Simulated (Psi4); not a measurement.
# AlH3Cl− (SMILES [H][Al-]([H])([H])[Cl]) at B2PLYP/6-311+G(d,p) (density fitting, density fitting for correlation, sweep point 7)

What is the vertical electron affinity of AlH3Cl− at B2PLYP/6-311+G** (density fitting, density fitting for correlation, sweep point 7)? 

The calculation is run with Psi4 1.11.

4 further runs of the same task are left out: 4 set aside as unsound or not needed.

### Step 1. Starting point

The species is AlH3Cl− (5 atoms), meant as a singlet with charge -1. SMILES: `[H][Al-]([H])([H])[Cl]`. Geometry: a GFN2-xTB relaxation, a rough one for these elements and not checked as a minimum.

Bond lengths: Al1–Cl2 2.096 Å, Al1–H3 1.609 Å, Al1–H4 1.608 Å, Al1–H5 1.609 Å. Angles: Cl2–Al1–H3 107.0°, Cl2–Al1–H4 107.2°, Cl2–Al1–H5 107.4°, H3–Al1–H4 111.6°, H3–Al1–H5 111.7°, H4–Al1–H5 111.8°.

### Step 2. A single-point energy at B2PLYP/6-311+G(d,p) (density fitting, density fitting for correlation, sweep point 7)

The input, calc.dat:

```
memory 1600 mb

molecule m {
  -1 1
  Al    -0.002450     0.000420    -0.134210
  Cl     0.013850    -0.018360     1.961810
  H      1.532100     0.011680    -0.616990
  H     -0.775390     1.334390    -0.590440
  H     -0.768110    -1.328130    -0.620160
  symmetry c1
}

set {
  basis                6-311+G**
  reference            rks
  puream               true
  scf_type             df
  num_frozen_docc      10
  dft_radial_points    150
  dft_spherical_points 974
}

energy_value, wavefunction = energy("b2plyp", return_wfn=True)
```

On the command line:

```bash
$ psi4 calc.dat calc.out -n 1
```

calc.out, shortened:

```text
[...]
  Running in c1 symmetry.
[...]
  Nuclear repulsion =   78.229455153542773
[...]
  Multiplicity = 1
[...]
  Nalpha       = 17
  Nbeta        = 17
[...]
    Number of basis functions: 78
[...]
   @DF-RKS iter   1:  -704.13522566411189   -5.05443e-01   4.48495e-03 ADIIS/DIIS
[...]
   @DF-RKS iter   7:  -704.20261812821047   -1.41337e-08   4.16421e-07 DIIS
[...]
    Orbital Energies [Eh]
    ---------------------
    Doubly Occupied:
       1A   -102.700807     2A    -56.819558     3A     -9.698699
       4A     -7.337416     5A     -7.335026     6A     -7.335023
       7A     -4.217548     8A     -2.674618     9A     -2.671689
      10A     -2.671684    11A     -0.722611    12A     -0.302404
      13A     -0.203513    14A     -0.203383    15A     -0.203367
      16A     -0.134025    17A     -0.133666
[...]
  @DF-RKS Final Energy:  -704.20261812821047
   => Energetics <=
    Nuclear Repulsion Energy =             78.2294551535427729
    One-Electron Energy =               -1137.6910285188489524
    Two-Electron Energy =                 378.2901819064419442
    DFT Exchange-Correlation Energy =     -23.0312266693463492
    Empirical Dispersion Energy =           0.0000000000000000
    VV10 Nonlocal Energy =                  0.0000000000000000
    Total Energy =                       -704.2026181282104744
[...]
 Multipole Moments:
 ------------------------------------------------------------------------------------
     Multipole            Electronic (a.u.)      Nuclear  (a.u.)        Total (a.u.)
 ------------------------------------------------------------------------------------
 L = 1.  Multiply by 2.5417464519 to convert [e a0] to [Debye]
 Dipole X            :          0.0298708           -0.0271630            0.0027078
 Dipole Y            :         -0.0554686            0.0423776           -0.0130909
 Dipole Z            :          5.4549959           -4.3269246            1.1280713
 Magnitude           :                                                    1.1281505
[...]
```

Wall time 9.6 s (1 thread of Intel Xeon Platinum 8488C (Sapphire Rapids), shared host); peak memory 0.89 GiB.

### Step 3. Doublet [AlH3Cl]2−

The input, job.inp:

```
memory 1.6 GB

molecule mol {
  -2 2
  Al    -0.002450     0.000420    -0.134210
  Cl     0.013850    -0.018360     1.961810
  H      1.532100     0.011680    -0.616990
  H     -0.775390     1.334390    -0.590440
  H     -0.768110    -1.328130    -0.620160
  symmetry c1
}

set globals {
  basis 6-311+G**
  reference uks
  puream true
  scf_type df
  num_frozen_docc 10
  dft_radial_points 150
  dft_spherical_points 974
  maxiter 150
}

e, wfn = energy("b2plyp", return_wfn=True)
print_variables()
```

On the command line:

```bash
$ psi4 -i job.inp -o job.out -n 1
```

job.out, shortened:

```text
[...]
  Running in c1 symmetry.
[...]
  Nuclear repulsion =   78.229455153542773
[...]
  Multiplicity = 2
[...]
  Nalpha       = 18
  Nbeta        = 17
[...]
    Number of basis functions: 78
[...]
   @DF-UKS iter   1:  -703.78548401803880   -1.55701e-01   5.96080e-03 ADIIS/DIIS
[...]
   @DF-UKS iter  10:  -704.03397804034500   -6.88450e-07   6.15200e-07 DIIS
[...]
   @S^2 Observed:                7.500640778E-01
[...]
    Orbital Energies [Eh]
    ---------------------
    Alpha Occupied:
       1A   -102.591063     2A    -56.698863     3A     -9.589127
       4A     -7.227683     5A     -7.225375     6A     -7.225373
       7A     -4.096885     8A     -2.553982     9A     -2.550856
      10A     -2.550851    11A     -0.613157    12A     -0.186600
      13A     -0.092668    14A     -0.092653    15A     -0.086699
      16A     -0.013635    17A     -0.013280    18A      0.189455
    Alpha Virtual:
      19A      0.251923    20A      0.251931    21A      0.259242
      22A      0.324324    23A      0.337369    24A      0.337371
      25A      0.390420    26A      0.401461    27A      0.401906
[...]
  @DF-UKS Final Energy:  -704.03397804034500
   => Energetics <=
    Nuclear Repulsion Energy =             78.2294551535427729
    One-Electron Energy =               -1141.4326752938486607
    Two-Electron Energy =                 382.2379400595604011
    DFT Exchange-Correlation Energy =     -23.0686979595996213
    Empirical Dispersion Energy =           0.0000000000000000
    VV10 Nonlocal Energy =                  0.0000000000000000
    Total Energy =                       -704.0339780403450050
[...]
 Multipole Moments:
 ------------------------------------------------------------------------------------
     Multipole            Electronic (a.u.)      Nuclear  (a.u.)        Total (a.u.)
 ------------------------------------------------------------------------------------
 L = 1.  Multiply by 2.5417464519 to convert [e a0] to [Debye]
 Dipole X            :          0.0659652           -0.0271630            0.0388023
 Dipole Y            :         -0.1042717            0.0423776           -0.0618941
 Dipole Z            :         10.4723710           -4.3269246            6.1454464
 Magnitude           :                                                    6.1458806
[...]
```

It took 18 s on 1 thread of Intel Xeon Platinum 8488C (Sapphire Rapids), shared host; peak memory 0.89 GiB.

### Step 4. Summary of results

Level: B2PLYP/6-311+G** (density fitting, density fitting for correlation, sweep point 7), 10 core orbitals frozen.

| quantity | value |
| --- | --- |
| singlet AlH3Cl−: total energy | -704.27830 Eh |
| singlet AlH3Cl−: HOMO energy (SCF part's orbitals) | -3.64 eV |
| singlet AlH3Cl−: LUMO energy (SCF part's orbitals) | 4.24 eV |
| singlet AlH3Cl−: HOMO–LUMO gap (to an unbound level, set by the basis) | 7.88 eV |
| doublet [AlH3Cl]2−: total energy | -704.11091 Eh |
| doublet [AlH3Cl]2−: HOMO energy (SCF part's orbitals) (highest over α and β) | 5.16 eV |
| doublet [AlH3Cl]2−: LUMO energy (SCF part's orbitals) (lowest over α and β) | 6.86 eV |
| doublet [AlH3Cl]2−: ⟨S²⟩ | 0.750 |
| vertical electron affinity (to the doublet dianion) | -4.555 eV |

What this shows: The dianion lies 4.55 eV (439 kJ/mol) above the anion: the electron isn't bound at this level, and such a value depends on the basis. The HOMO (doublet [AlH3Cl]2−) lies at positive energy, 5.16 eV; only total energies tell whether the electron is bound.
